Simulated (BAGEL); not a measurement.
**C4H4N2 (succinonitrile): levels of theory compared**

Aim: a comparison of 4 runs (B3LYP/6-31G*, B3LYP/cc-pVDZ, PBE0/cc-pVDZ, RI-MP2/cc-pVDZ) of C4H4N2 (succinonitrile). 

The results are computed with BAGEL 1.2.2.

5 further runs of the same task are left out: 5 that didn't finish.

### Step 1. Starting point

C4H4N2: 10 atoms, total charge 0, spin state singlet. As SMILES, `N#CCCC#N`. The shape is that of a PBE0-D4/def2-TZVP optimisation. This is one conformer, not always the lowest.

Bond lengths: N1–C2 1.149 Å, C2–C3 1.453 Å, C3–C4 1.536 Å, C4–C5 1.453 Å, C5–N6 1.149 Å, C3–H7 1.093 Å, C3–H8 1.093 Å, C4–H9 1.093 Å, C4–H10 1.093 Å. Some angles: N1–C2–C3 178.7°, C2–C3–C4 111.1°, C3–C4–C5 111.1°, C4–C5–N6 178.7°, C2–C3–H7 108.9°, C2–C3–H8 108.9°, C4–C3–H7 110.3°, C4–C3–H8 110.3°, C3–C4–H9 110.3°, C3–C4–H10 110.3°.

### Step 2. A single-point energy at B3LYP/6-31G(d) (density fitting with cc-pvqz-jkfit, spherical functions) (run 1)

Contents of job.json:

```json
{ "bagel" : [

{
  "title" : "molecule",
  "basis" : "6-31gs.json",
  "df_basis" : "cc-pvqz-jkfit",
  "angstrom" : true,
  "geometry" : [
    { "atom" : "N", "xyz" : [      -1.530220,      -2.083450,       1.441060 ] },
    { "atom" : "C", "xyz" : [      -1.167830,      -1.107160,       0.955810 ] },
    { "atom" : "C", "xyz" : [      -0.682880,       0.112330,       0.332450 ] },
    { "atom" : "C", "xyz" : [       0.682730,      -0.112390,      -0.332700 ] },
    { "atom" : "C", "xyz" : [       1.168020,       1.107250,      -0.955510 ] },
    { "atom" : "N", "xyz" : [       1.530730,       2.083680,      -1.440240 ] },
    { "atom" : "H", "xyz" : [      -1.413810,       0.447600,      -0.407180 ] },
    { "atom" : "H", "xyz" : [      -0.610070,       0.894280,       1.092030 ] },
    { "atom" : "H", "xyz" : [       0.609820,      -0.894040,      -1.092580 ] },
    { "atom" : "H", "xyz" : [       1.413520,      -0.448100,       0.406870 ] }
  ]
},

{
  "title" : "ks",
  "xc_func" : "b3lyp"
},

{
  "title" : "print",
  "file" : "orbitals.molden",
  "orbitals" : true
}

]}
```

The basis set 6-31G* is read from a file made from the Basis Set Exchange's data (not shown).

Run with:

```
BAGEL_NUM_THREADS=1 BAGEL job.json > job.out
```

Standard output:

```text
* using 1 threads per process

  ===============================================================
  ===============================================================

  *** Geometry ***

  { "atom" : "N", "xyz" : [     -2.891697,     -3.937150,      2.723209 ] },
  { "atom" : "C", "xyz" : [     -2.206879,     -2.092229,      1.806219 ] },
  { "atom" : "C", "xyz" : [     -1.290456,      0.212273,      0.628239 ] },
  { "atom" : "C", "xyz" : [      1.290173,     -0.212386,     -0.628712 ] },
  { "atom" : "C", "xyz" : [      2.207238,      2.092399,     -1.805652 ] },
  { "atom" : "N", "xyz" : [      2.892660,      3.937585,     -2.721659 ] },
  { "atom" : "H", "xyz" : [     -2.671714,      0.845841,     -0.769459 ] },
  { "atom" : "H", "xyz" : [     -1.152865,      1.689944,      2.063638 ] },
  { "atom" : "H", "xyz" : [      1.152393,     -1.689491,     -2.064677 ] },
  { "atom" : "H", "xyz" : [      2.671166,     -0.846786,      0.768873 ] },

  Number of auxiliary basis functions:      840

  Since a DF basis is specified, we compute 2- and 3-index integrals:
    o Being stored without compression. Storage requirement is 0.057 GB

  Number of basis functions:       92
  Number of electrons      :       42

    * METHOD: MOLECULE                             0.60

  *** Kohn-Sham DFT ***

    * Removing 20068 points whose weight is below 1.00e-10
    * Grid points: 128992

  === Nuclear Repulsion ===
   179.9702766298

       - DIIS with orbital gradients will be used.

  === KS iteration (b3lyp / 6-31gs.json) ===
      0       -227.15185942          0.15003859           0.41
      1       -198.67848776          0.15814524           0.40
      2       -190.51123468          0.21484328           0.40
      3       -244.45945607          0.13164152           0.40
      4       -253.53736860          0.11177264           0.40
      5       -263.48688363          0.03758275           0.40
[... 13 lines of this table left out ...]
     19       -264.29368448          0.00000002           0.40
     20       -264.29368448          0.00000001           0.40
    * SCF iteration converged.

    * Permanent dipole moment:
           (    0.000357,     0.000158,     0.000572) a.u.

    * METHOD: KS                                   9.01

    * METHOD: PRINT                                0.01

  ===============================================================
```

Wall time 9.9 s (1 thread of Intel Xeon 6975P-C (Granite Rapids), shared host); peak memory 0.57 GiB.

### Step 3. A single-point energy at B3LYP/cc-pVDZ (density fitting with cc-pvqz-jkfit) (run 2)

Contents of dft.json:

```json
{ "bagel" : [

{
  "title" : "molecule",
  "basis" : "cc-pvdz.json",
  "df_basis" : "cc-pvqz-jkfit",
  "angstrom" : true,
  "geometry" : [
    { "atom" : "N", "xyz" : [      -1.530220,      -2.083450,       1.441060 ] },
    { "atom" : "C", "xyz" : [      -1.167830,      -1.107160,       0.955810 ] },
    { "atom" : "C", "xyz" : [      -0.682880,       0.112330,       0.332450 ] },
    { "atom" : "C", "xyz" : [       0.682730,      -0.112390,      -0.332700 ] },
    { "atom" : "C", "xyz" : [       1.168020,       1.107250,      -0.955510 ] },
    { "atom" : "N", "xyz" : [       1.530730,       2.083680,      -1.440240 ] },
    { "atom" : "H", "xyz" : [      -1.413810,       0.447600,      -0.407180 ] },
    { "atom" : "H", "xyz" : [      -0.610070,       0.894280,       1.092030 ] },
    { "atom" : "H", "xyz" : [       0.609820,      -0.894040,      -1.092580 ] },
    { "atom" : "H", "xyz" : [       1.413520,      -0.448100,       0.406870 ] }
  ]
},

{ "title" : "ks", "xc_func" : "b3lyp" },

{ "title" : "print", "file" : "orbitals.molden", "orbitals" : true }

]}
```

The basis set cc-pVDZ is read from a file made from the Basis Set Exchange's data (not shown).

Run with:

```
BAGEL_NUM_THREADS=1 BAGEL dft.json > dft.out
```

Standard output:

```text
* using 1 threads per process

  ===============================================================
  ===============================================================

  *** Geometry ***

  { "atom" : "N", "xyz" : [     -2.891697,     -3.937150,      2.723209 ] },
  { "atom" : "C", "xyz" : [     -2.206879,     -2.092229,      1.806219 ] },
  { "atom" : "C", "xyz" : [     -1.290456,      0.212273,      0.628239 ] },
  { "atom" : "C", "xyz" : [      1.290173,     -0.212386,     -0.628712 ] },
  { "atom" : "C", "xyz" : [      2.207238,      2.092399,     -1.805652 ] },
  { "atom" : "N", "xyz" : [      2.892660,      3.937585,     -2.721659 ] },
  { "atom" : "H", "xyz" : [     -2.671714,      0.845841,     -0.769459 ] },
  { "atom" : "H", "xyz" : [     -1.152865,      1.689944,      2.063638 ] },
  { "atom" : "H", "xyz" : [      1.152393,     -1.689491,     -2.064677 ] },
  { "atom" : "H", "xyz" : [      2.671166,     -0.846786,      0.768873 ] },

  Number of auxiliary basis functions:      840

  Since a DF basis is specified, we compute 2- and 3-index integrals:
    o Being stored without compression. Storage requirement is 0.073 GB

  Number of basis functions:      104
  Number of electrons      :       42

    * METHOD: MOLECULE                             0.63

  *** Kohn-Sham DFT ***

    * Removing 20068 points whose weight is below 1.00e-10
    * Grid points: 128992

  === Nuclear Repulsion ===
   179.9702766298

       - DIIS with orbital gradients will be used.

  === KS iteration (b3lyp / cc-pvdz.json) ===
      0       -225.78894201          0.10546100           0.48
      1       -198.42229533          0.14067761           0.46
      2       -192.12192853          0.17210585           0.46
      3       -247.20717590          0.09257874           0.46
      4       -262.75505234          0.04550254           0.46
      5       -263.94531423          0.02366427           0.46
[... 13 lines of this table left out ...]
     19       -264.31546076          0.00000001           0.45
     20       -264.31546076          0.00000001           0.44
    * SCF iteration converged.

    * Permanent dipole moment:
           (    0.000344,     0.000151,     0.000555) a.u.

    * METHOD: KS                                  10.31

    * METHOD: PRINT                                0.01

  ===============================================================
```

Run time: 11 s. Hardware: 1 thread of Intel Xeon 6975P-C (Granite Rapids), shared host; peak memory 0.63 GiB.

Run 3 isn't shown in full; the table further down has it.

### Step 4. A single-point energy at RI-MP2/cc-pVDZ (density fitting with cc-pvqz-jkfit) (run 4)

Contents of job.json:

```json
{ "bagel": [

{
  "title": "molecule",
  "basis": "cc-pvdz.json",
  "df_basis": "cc-pvqz-jkfit",
  "angstrom": true,
  "geometry": [
    { "atom": "N", "xyz": [   -1.530220,   -2.083450,    1.441060 ] },
    { "atom": "C", "xyz": [   -1.167830,   -1.107160,    0.955810 ] },
    { "atom": "C", "xyz": [   -0.682880,    0.112330,    0.332450 ] },
    { "atom": "C", "xyz": [    0.682730,   -0.112390,   -0.332700 ] },
    { "atom": "C", "xyz": [    1.168020,    1.107250,   -0.955510 ] },
    { "atom": "N", "xyz": [    1.530730,    2.083680,   -1.440240 ] },
    { "atom": "H", "xyz": [   -1.413810,    0.447600,   -0.407180 ] },
    { "atom": "H", "xyz": [   -0.610070,    0.894280,    1.092030 ] },
    { "atom": "H", "xyz": [    0.609820,   -0.894040,   -1.092580 ] },
    { "atom": "H", "xyz": [    1.413520,   -0.448100,    0.406870 ] }
  ]
},
{ "title": "hf" },
{ "title": "mp2", "ncore": 6 }

]}
```

The basis set cc-pVDZ is read from a file made from the Basis Set Exchange's data (not shown).

Run with:

```
BAGEL_NUM_THREADS=1 BAGEL job.json > job.out
```

Standard output:

```text
* using 1 threads per process

  ===============================================================
  ===============================================================

  *** Geometry ***

  { "atom" : "N", "xyz" : [     -2.891697,     -3.937150,      2.723209 ] },
  { "atom" : "C", "xyz" : [     -2.206879,     -2.092229,      1.806219 ] },
  { "atom" : "C", "xyz" : [     -1.290456,      0.212273,      0.628239 ] },
[... 6 lines of this table left out ...]
  { "atom" : "H", "xyz" : [      2.671166,     -0.846786,      0.768873 ] },

  Number of auxiliary basis functions:      840

  Since a DF basis is specified, we compute 2- and 3-index integrals:
    o Being stored without compression. Storage requirement is 0.073 GB

  Number of basis functions:      104
  Number of electrons      :       42

    * METHOD: MOLECULE                             0.63

  *** RHF ***

  === Nuclear Repulsion ===
   179.9702766298

      * DIIS with orbital gradients will be used.

  === RHF iteration (cc-pvdz.json) ===
      0       -262.40220386          0.01581630           0.12
      1       -262.52661158          0.01559937           0.12
      2       -262.70469514          0.00203685           0.12
[... 11 lines of this table left out ...]
     14       -262.70991827          0.00000000           0.12
    * SCF iteration converged.

    * Permanent dipole moment:
           (    0.000377,     0.000166,     0.000607) a.u.

    * METHOD: HF                                   2.04

  *** RHF ***

  === Nuclear Repulsion ===
   179.9702766298

      * DIIS with orbital gradients will be used.

  === RHF iteration (cc-pvdz.json) ===
      0       -262.70991827          0.00000000           0.12
    * SCF iteration converged.

    * Permanent dipole moment:
           (    0.000377,     0.000166,     0.000607) a.u.

  === DF-MP2 calculation ===

    * freezing 6 orbitals
    * 3-index integral transformation done
    * assembly done

      MP2 correlation energy:   -0.8267866053      0.11

      MP2 total energy:       -263.5367048735

    * METHOD: MP2                                  0.36

  ===============================================================
```

Run time: 3.3 s. Hardware: 1 thread of Intel Xeon 6975P-C (Granite Rapids), shared host; peak memory 0.23 GiB.

### Step 5. All runs side by side

```tsv
run	level	frozen core orbitals	energy (Eh)	dipole moment (D)	HOMO energy (eV)	LUMO energy (eV)	wall time
1	B3LYP/6-31G* (density fitting with cc-pvqz-jkfit, spherical functions)	–	-264.293684	0.00	-9.29	0.08	9.9 s
2	B3LYP/cc-pVDZ (density fitting with cc-pvqz-jkfit)	–	-264.315461	0.00	-9.35	0.04	11 s
3	PBE0/cc-pVDZ (density fitting with cc-pvqz-jkfit)	–	-264.003470	0.00	-9.66	0.24	11 s
4	RI-MP2/cc-pVDZ (density fitting with cc-pvqz-jkfit)	6	-263.536705	–	–	–	3.3 s
```

### Step 6. Summary of results

| quantity | value |
| --- | --- |
| run 4: total energy | -263.53670 Eh |
| run 4: correlation energy (6 core orbitals frozen) | -826.8 mEh |

What this shows: Over runs 1, 2, 3 the HOMO–LUMO gap runs from 9.37 eV (B3LYP/6-31G*) to 9.90 eV (PBE0/cc-pVDZ). The two ends differ in method and basis. Totals of different functionals can't be ranked against each other. All runs together took 35 s, the longest 11 s.
